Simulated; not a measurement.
Input (CCSD(T)/def2-SVPD):

Input:
```yaml
crystal:
  periodic: [false, false, false]
  atoms:
    - {symbol: N, position_ang: [-0.00000000, -0.00000000, -0.61062679]}
    - {symbol: O, position_ang: [0.00000000, 0.00000000, 0.53429844]}
basis:
  gaussian:
    orbitals: def2-SVPD
magnetization: {spin_polarized: true, initial_magnetization: 1}
correlation: {method: ccsd_t, electrons: outside_noble_gas}
```

End of the output:

```
integrals: 0.02 GiB planned
417 factors; integrals over basis functions are off by at most 1.4e-3 eV
mean field: 0.07 GiB planned
mean field evaluation 1: about -3513.4925 eV, gradient 1.3e1 eV
mean field evaluation 2: about -3513.4992 eV, gradient 1.3e1 eV
mean field evaluation 4: about -3514.2325 eV, gradient 2.8e0 eV
mean field evaluation 8: about -3514.2740 eV, gradient 2.4e-1 eV
mean field evaluation 16: about -3513.4920 eV, gradient 1.3e1 eV
mean field evaluation 32: about -3514.2850 eV, gradient 1.1e-3 eV
mean field evaluation 64: about -3514.1414 eV, gradient 4.3e0 eV
mean field evaluation 96: about -3514.2850 eV, gradient 3.3e-4 eV
mean field -3514.28503221 eV, -129.1475928658 hartree, gradient 2.1e-6 eV, S^2 0.786593; 5 other end points of the search recorded, 0 dependent functions left out
2 core orbitals not correlated
reference -3514.28503221 eV, -129.1475928658 hartree; 6, 5 occupied and 35, 36 virtual orbitals, 417 factors
second order -8.90825303 eV of doubles, -0.00000000 eV of singles
coupled cluster: 0.10 GiB planned
cycle   1  -8.70547959 eV  change    2.0e-1 eV  update   9.4e-2
cycle   2  -9.05584620 eV  change   -3.5e-1 eV  update   3.2e-2
cycle   3  -9.16531018 eV  change   -1.1e-1 eV  update   2.0e-2
cycle   4  -9.16349012 eV  change    1.8e-3 eV  update   7.7e-3
cycle   5  -9.16614900 eV  change   -2.7e-3 eV  update   4.0e-3
cycle   6  -9.16675114 eV  change   -6.0e-4 eV  update   1.3e-3
cycle   7  -9.16714084 eV  change   -3.9e-4 eV  update   3.5e-4
cycle   8  -9.16711493 eV  change    2.6e-5 eV  update   1.2e-4
cycle   9  -9.16708093 eV  change    3.4e-5 eV  update   5.7e-5
cycle  10  -9.16712172 eV  change   -4.1e-5 eV  update   2.5e-5
cycle  11  -9.16712399 eV  change   -2.3e-6 eV  update   8.4e-6
coupled cluster: 0.10 GiB planned
perturbative correction -0.34782810 eV, -0.0127824469 hartree
Total energy: -3523.79998430 eV, -129.4972609057 hartree
```
